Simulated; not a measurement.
A nudged elastic band was laid between two geometries of AlH3O + H2 (7 atoms, charge 0, multiplicity 1).

Theory: RKS r2SCAN-D4/def2-SVP.

- movable images: 5
- climbing image: yes
- spring: 5.0 eV/Å²
- optimiser: quadratic models (default)
- start path: through a guess of the saddle point
- force threshold: 0.05 eV/Å
- iteration limit: 60
- end points: relaxed

First end point:

```xyz
7
Properties=species:S:1:pos:R:3
Al -0.049 -0.120 0.220
O -0.068 -0.594 1.865
H -0.854 -0.736 2.399
H 1.377 -0.098 -0.462
H -1.408 0.110 -0.569
H 0.108 2.282 0.497
H 0.132 2.004 1.205
```

Last end point:

```xyz
7
Properties=species:S:1:pos:R:3
Al 0.029 0.478 -0.144
O -0.031 0.143 1.859
H -0.831 -0.319 2.153
H 1.363 -0.267 -0.602
H -1.381 -0.222 -0.462
H 0.056 2.081 -0.036
H 0.032 0.953 2.388
```

Which bonds break or form, and what moves?

Bonds broken: H6–H7. Bonds formed: Al1–H6, O2–H7. AlH3O + H2 becomes AlH5O.

Give the energies along the band, and the barrier.

The forces met the threshold. The highest image is number 3 of 0 to 6, 77.8 kJ/mol above the first end and 53.4 kJ/mol above the last; the last end lies 24.4 kJ/mol above the first. A vibrational analysis at the climbing image gives one clearly imaginary mode, 1096i cm⁻¹: a first-order saddle point. The orbitals stay closed-shell, which can raise the energy where a bond breaks towards radicals; this wasn't checked here.

| image | path coordinate (Å) | energy (kJ/mol) | H6–H7 (Å) | Al1–H6 (Å) | O2–H7 (Å) |
| --- | --- | --- | --- | --- | --- |
| 0 | 0.00 | 0.0 | 0.76 | 2.42 | 2.69 |
| 1 | 0.48 | 3.6 | 0.77 | 2.31 | 2.27 |
| 2 | 0.96 | 29.8 | 0.80 | 2.04 | 1.77 |
| 3 | 1.44 | 77.8 | 1.06 | 1.77 | 1.25 |
| 4 | 1.88 | 46.9 | 1.58 | 1.65 | 1.01 |
| 5 | 2.32 | 29.8 | 2.12 | 1.62 | 0.97 |
| 6 | 2.75 | 24.4 | 2.67 | 1.61 | 0.97 |

What is the geometry of the highest image?


```xyz
7
Properties=species:S:1:pos:R:3
Al 0.016 0.240 0.008
O 0.007 -0.030 1.872
H -0.817 -0.275 2.317
H 1.406 -0.096 -0.664
H -1.406 -0.021 -0.648
H 0.044 1.858 0.729
H -0.011 1.172 1.542
```

What are the harmonic wavenumbers there?

1096i, 434, 451, 589, 602, 744, 769, 807, 1061, 1399, 1716, 1914, 1940, 1965, 3835 cm⁻¹.

Time of the run: 100 s on 1 thread of Arm Neoverse V1 (shared host), peak memory 0.11 GiB.
